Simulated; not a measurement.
## SrZrN2 (R-3m, No. 166; structure not from a measured cell)

Computed with r²SCAN (PAW).

Settings: plane-wave cutoff 560 eV, 12×12×12 k mesh, Fermi–Dirac smearing 0.01 eV, scalar-relativistic PAW data made under PBE.

Cell (relaxed with PBEsol):

```cif
data_N6Sr3Zr3
_chemical_formula_sum 'Sr3 Zr3 N6'
_space_group_name_H-M_alt 'R-3m :H'
_space_group_IT_number 166
_space_group_name_Hall '-R 3 2"'
_cell_length_a 3.34664
_cell_length_b 3.34664
_cell_length_c 17.61181
_cell_angle_alpha 90.000
_cell_angle_beta 90.000
_cell_angle_gamma 120.000
loop_
_atom_site_label
_atom_site_type_symbol
_atom_site_symmetry_multiplicity
_atom_site_Wyckoff_symbol
_atom_site_fract_x
_atom_site_fract_y
_atom_site_fract_z
_atom_site_occupancy
Sr1 Sr 3 a 0.00000 0.00000 0.00000 1
Zr1 Zr 3 b 0.00000 0.00000 0.50000 1
N1 N 6 c 0.00000 0.00000 0.23367 1
```
(The calculation used a cell of 4 atoms; values per cell refer to that cell.)

```yaml
band_gap: 0.60 eV
smallest_direct_gap_on_the_k_points_sampled: 1.08 eV
"Γ–Γ gap": 2.87 eV
```

Note: cell and atoms aren't relaxed at this level (largest force component 0.04 eV/Å, pressure 4.0 GPa).

Spin–orbit coupling is not included.

Computed values are for the static lattice.

It cost roughly 50 core-seconds of CPU time.
